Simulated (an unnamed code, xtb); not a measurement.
## Relative energy of two isomers of C3H4O2

Structure I: `O=C1CCO1`, a singlet. Structure II: `COC=C=O`, a singlet. Both are isolated molecules in the gas phase, relaxed with PBE-D3(BJ)/def2-SVP, each in the lowest conformer that the search found.

Estimate which is lower in electronic energy at CCSD(T)/def2-SVP + ΔMP2/def2-TZVPP, and by roughly how much.

The CCSD(T)/def2-SVP + ΔMP2/def2-TZVPP calculation puts structure I lower, by 157.1 kJ/mol.

The same difference at several levels:

| level | geometry | E(II) − E(I) (kJ/mol) | departure from the last row (kJ/mol) | job, with rough time for the two |
| --- | --- | --- | --- | --- |
| GFN2-xTB | GFN2-xTB | +128.2 | −28.9 | optimisation |
| HF/STO-3G | GFN2-xTB | +198.5 | +41.4 | single point, 0.16 s |
| r2SCAN-D4/def2-SVP | GFN2-xTB | +163.5 | +6.3 | single point, 1.8 s |
| PBE-D3(BJ)/def2-SVP | PBE-D3(BJ)/def2-SVP | +158.0 | +0.9 | optimisation, 9.9 s |
| HF/def2-SVP | PBE-D3(BJ)/def2-SVP | +148.3 | −8.8 | part of the CCSD(T) run |
| MP2/def2-SVP | PBE-D3(BJ)/def2-SVP | +158.5 | +1.4 | part of the CCSD(T) run |
| CCSD(T)/def2-SVP | PBE-D3(BJ)/def2-SVP | +152.3 | −4.9 | single point |
| CCSD(T)/def2-SVP + ΔMP2/def2-TZVPP | PBE-D3(BJ)/def2-SVP | +157.1 |  | single point, 11 s |

As drawn, II has 1 C=C in place of 2 C–C. Structure I has a 4-membered ring, II no ring.

The levels shown agree on the order. The largest departure from CCSD(T)/def2-SVP + ΔMP2/def2-TZVPP is that of HF/STO-3G, 41.4 kJ/mol. The last row adds to CCSD(T) the change of the MP2 difference between the two basis sets, here +4.9 kJ/mol.

With harmonic frequencies from PBE-D3(BJ)/def2-SVP (ideal gas, rigid rotor, one conformer each, 298.15 K, 1 atm): the zero-point term adds −8.3 kJ/mol; ΔH is +152.6 and ΔG +143.7 kJ/mol.

The correlated steps freeze 5 core orbitals. Mirror images aren't counted in ΔG. Codes used: unnamed code, xtb 6.7.1; the last row on 4 threads of Arm Neoverse V1 on a shared host.
